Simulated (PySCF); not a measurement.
# H2S3: FCI/STO-3G

What is the vertical ionisation energy of H2S3 at FCI/STO-3G? Input form: a Python script.

The calculation is run with PySCF 2.14.0.

7 further runs of the same task are left out: 1 that didn't finish, 6 set aside as unsound or not needed.

## (1) The molecule

H2S3: 5 atoms, total charge 0, spin state singlet. The shape is that of a GFN2-xTB optimisation.

Bond lengths: S1–S2 2.051 Å, S2–S3 2.051 Å, S1–H4 1.338 Å, S3–H5 1.339 Å. Angles: S1–S2–S3 108.2°, S2–S1–H4 98.2°, S2–S3–H5 98.2°.

## (2) The energy at FCI/STO-3G

The input, job.py:

```python
# H2S3
from pyscf import gto, mcscf
from pyscf import fci

system = gto.Mole()
system.atom = '''
S      1.178906     0.261651     2.921422
S      0.335861     1.801174    -0.533243
S     -1.305139    -0.950665    -2.713174
H      3.505366    -0.572606     2.386630
H     -3.714994    -0.539555    -2.061653
'''
system.max_memory = 1860
system.basis = 'sto-3g'
system.verbose = 4
system.unit = 'bohr'
system.spin = 0
system.build()

mf = system.RHF()
mf.conv_tol = 1e-10
mf.kernel()
if not mf.converged:
    mf = mf.newton().run(mf.mo_coeff, mf.mo_occ)

cas = mcscf.CASCI(mf, mf.mo_coeff.shape[-1] - 15, (system.nelec[0] - 15, system.nelec[1] - 15))  # full CI above the frozen core
cas.fcisolver = fci.direct_spin0.FCI(system)  # even spin states alone
cas.kernel()
print('<S^2> = %.4f' % cas.fcisolver.spin_square(cas.ci, cas.ncas, cas.nelecas)[0])
e_final = cas.e_tot
print('E(%s) = %.9f' % ('FCI', e_final))
```

Started as:

```
$ OMP_NUM_THREADS=1 python job.py
```

What it wrote:

```text
PySCF version 2.14.0

[... 57 lines left out ...]
converged SCF energy = -1180.67346998412
[... 1 line left out ...]
******** <class 'pyscf.mcscf.casci.CASCI'> ********
CAS (10e+10e, 14o), ncore = 15, nvir = 0
natorb = False
canonicalization = True
sorting_mo_energy = False
******** <class 'pyscf.fci.direct_spin0.FCISolver'> ********
max. cycles = 100
conv_tol = 1e-10
davidson only = False
linear dependence = 1e-14
level shift = 0.001
max iter space = 12
nroots = 1
pspace_size = 400
spin = None
Density matrix diagonal elements [1.99527515 1.99309042 1.99008604 1.97178094 1.9743697  1.97267816
 1.97774035 1.99237334 1.98509798 1.9755328  0.05519959 0.04908231
 0.03377467 0.03391857]
CASCI converged
CASCI E = -1180.77124710732  E(CI) = -63.8601911882490  S^2 = 0.0000000
<S^2> = 0.0000
E(FCI) = -1180.771247107
```

Wall time 5.1 s (1 thread of AMD EPYC 9R45 (Zen 5), shared host); peak memory 0.34 GiB.

## (3) The doublet cation at the same level

The input, run.py:

```python
from pyscf import gto, mcscf

mol = gto.Mole()
mol.atom = [
    ('S', (0.623850, 0.138460, 1.545950)),
    ('S', (0.177730, 0.953140, -0.282180)),
    ('S', (-0.690650, -0.503070, -1.435750)),
    ('H', (1.854960, -0.303010, 1.262950)),
    ('H', (-1.965890, -0.285520, -1.090980)),
]
mol.verbose = 3
mol.spin = 1
mol.basis = 'sto-3g'
mol.max_memory = 1860
mol.charge = 1
mol.build()

mf = mol.ROHF()
mf.conv_tol = 1e-10
mf.kernel()
if not mf.converged:
    mf = mf.newton().run(mf.mo_coeff, mf.mo_occ)

cas = mcscf.CASCI(mf, mf.mo_coeff.shape[-1] - 15, (mol.nelec[0] - 15, mol.nelec[1] - 15))  # full CI above the frozen core
cas.fix_spin_(ss=0.75)
cas.kernel()
e_tot = cas.e_tot
print('E(%s) = %.9f' % ('FCI', e_tot))
```

Started as:

```
$ OMP_NUM_THREADS=1 python run.py
```

What it wrote:

```text
converged SCF energy = -1180.45124534237
CASCI E = -1180.55859216281  E(CI) = -63.6440505675744  S^2 = 0.7500000
E(FCI) = -1180.558592163
```

Wall time 58 s (1 thread of AMD EPYC 9R45 (Zen 5), shared host); peak memory 0.56 GiB.

## (4) Results

Level: FCI/STO-3G, 15 core orbitals frozen.

| quantity | value |
| --- | --- |
| singlet H2S3: total energy | -1180.77125 Eh |
| singlet H2S3: dipole moment (Hartree–Fock density) | 0.38 D |
| singlet H2S3: HOMO energy (Hartree–Fock orbitals) | -7.09 eV |
| singlet H2S3: LUMO energy (Hartree–Fock orbitals) | 8.36 eV |
| singlet H2S3: HOMO–LUMO gap (Hartree–Fock orbitals) | 15.45 eV |
| singlet H2S3: correlation energy (15 core orbitals frozen) | -97.8 mEh |
| doublet cation: total energy | -1180.55859 Eh |
| doublet cation: correlation energy (15 core orbitals frozen) | -107.3 mEh |
| vertical ionisation energy (to the doublet cation) | 5.787 eV |

In words: Removing an electron at fixed nuclei costs 5.79 eV (133 kcal/mol). In a minimal basis such a difference can be off by several eV, whatever the method.
